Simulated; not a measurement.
**AlN, triplet: the ladder up to UCCSDT(Q)**

Geometry: that of the AlN⁻, quartet, kept fixed.

```xyz
2

Al    0.0000    0.0000    0.0000
N     0.0000    0.0000    1.8520
```

Basis aug-cc-pVDZ. Only valence electrons are correlated (noble-gas cores frozen), which leaves 8 electrons in 44 orbitals. Prefix R: restricted or restricted open-shell reference; prefix U: unrestricted. Active spaces: valence = (8e, 8o) chosen from the atoms' valence shells.

Full CI isn't at hand for all of this; UCCSDT(Q) serves as the reference, and is uncertain by about the last step of the cluster series. The frozen core follows each run's orbitals, which can shift R against U totals by a few meV.

For open shells CISD is restricted-active-space CI with the open shells as a complete middle space.

The UHF ⟨S²⟩ is 2.110 and the ⟨S²⟩ of the determinant under UCCSD is 2.016. The T1 diagnostic (RCCSD) is 0.0230 and the largest doubles amplitude (RCCSD) is 0.062. The T1 diagnostic (UCCSD) is 0.0180.

Q: From what is known of these methods and the diagnostics, rank them by the size of their error in total energy against UCCSDT(Q) in aug-cc-pVDZ, smallest first (an estimate: the text doesn't fix the numbers).
A. MRCISD (valence space)
B. CISD
C. MRCISD+Q (valence space)
D. UCCSD
E. UCCSDT

A: E (0.8 kJ/mol), C (2.2 kJ/mol), D (15.5 kJ/mol), A (21.9 kJ/mol), B (45.1 kJ/mol).

All errors are against UCCSDT(Q) in aug-cc-pVDZ. Within each family the higher level lies nearer, as is usual though not guaranteed.

Natural occupations of CASSCF (valence space) about the gap: 1.997 1.980 1.875 1.001 1.001 0.062 0.062 0.023; effectively unpaired electrons, Σ n²(2−n)², 2.09.

Time and hardware: 91 timed runs behind this (inputs of 2 atoms) took 0.81 s to 1.7 min of wall time each (median 6 s), on one thread of Arm Neoverse V2. Of these: CCSD(T)/aug-cc-pVDZ (10 runs), 4.5 to 37 s each; CCSDT(Q)/aug-cc-pVDZ (10 runs), 23 s to 1.7 min each. Launch command: `dft run in.yaml --threads 1 --pin off --events-out ev --progress --plain --max-ram 2393MiB`. This isn't a like-for-like benchmark. The hosts were shared, so the times are rough. The program was a development build.
